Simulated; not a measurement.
An input meant for MgH2 (charge 0, singlet; with a point charge).

```yaml
crystal:
  periodic: [false, false, false]
  atoms:
    - {symbol: Mg, position_ang: [0.015096, -0.149870, 0.013611]}
    - {symbol: H, position_ang: [-0.064904, 0.014104, 1.659479]}
    - {symbol: H, position_ang: [-0.041139, 0.080918, -1.707597]}
basis:
  gaussian: {orbitals: aug-cc-pVDZ, point_charges: [{charge: 0.50, position_ang: [4.102, 0.864, -0.999]}]}
hamiltonian: {xc: {name: RPBE}, dispersion: d3bj}
relax: {f_tol: 0.001, max_steps: 1}
```

```sh
$ dft run in.yaml --threads 4 --pin off --events-out ev --progress --plain --max-ram 3916MiB
```

Output, abridged:

```
Functional definition: RPBE
461 factors; their error is unknown
mean field evaluation 1: about -5473.5975 eV, gradient 1.8e1 eV
mean field evaluation 2: about -5474.1635 eV, gradient 1.3e1 eV
mean field evaluation 4: about -5475.3573 eV, gradient 2.9e-1 eV
mean field evaluation 8: about -5475.3344 eV, gradient 4.5e-2 eV
mean field -5475.33441261 eV, -201.2148283485 hartree, gradient 5.7e-5 eV, S^2 0.000000; 0 other end points of the search recorded, 0 dependent functions left out
reference -5475.33445724 eV, -201.2148299887 hartree; 7, 7 occupied and 38, 38 virtual orbitals, 461 factors
relax step   1: F+E_penalty+E_count = -5475.48064626 eV  Δ(F+E_penalty+E_count) = +0.000e0 eV  max|allowed force component| = 6.446e-1 eV/Å  Δτ_max = 0.0000 Å  (21 SCF iters, accepted)
Error: geometry relaxation did not converge after 1 steps: max|allowed force component| = 6.45e-1 eV/Å (threshold 1.0e-3). Raise `relax.max_steps` over both its present limit and 1, loosen `relax.f_tol`, or start from a geometry closer to equilibrium. Where this run's directory can be resumed (`checkpoint.write`), a resume goes on for up to `relax.max_steps` more
```

Task: What is wrong with this run?

Result: The relaxation is allowed too few steps for its threshold. The SCF steps converged, but the relaxation ran out of steps.

Timing: the run behind this (3 atoms in its input) lasted 0.25 s of wall time on 4 threads of Arm Neoverse V2. The host was shared, and the program was a development build.
